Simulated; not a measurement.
S2, SMILES `S=S` (charge 0, multiplicity 1). This singlet is an excited state; the ground state of S2, like that of O2, is a triplet.

Z-matrix (Å, degrees):
```
S
S 1 1.9055
```
Charge 0, spin multiplicity 1.

Frozen-core energies in cc-pVTZ from the program at a geometry from B3LYP-D3(BJ)/def2-TZVP; the HF reference has <S^2> = 0.00 and the T1 diagnostic is 0.014. The reference is the restricted closed-shell determinant, with one of the two degenerate π* orbitals doubly occupied; an unrestricted determinant lies lower, and the state has two-configuration character despite the small T1.

| level | energy (Ha) |
|---|---|
| HF | -795.04158 |
| MP2 | -795.37850 |
| CCSD | -795.40485 |

Task: Estimate the energies of CCSD(T), CCSDT and CCSDT(Q), and give each level's difference from CCSDT(Q).

Result: 
| level | energy (Ha) | difference from CCSDT(Q) (mHa) |
|---|---|---|
| MP2 | -795.37850 | 55.72 |
| CCSD | -795.40485 | 29.36 |
| CCSD(T) | -795.42678 | 7.43 |
| CCSDT | -795.42951 | 4.70 |
| CCSDT(Q) | -795.43421 | 0.00 |
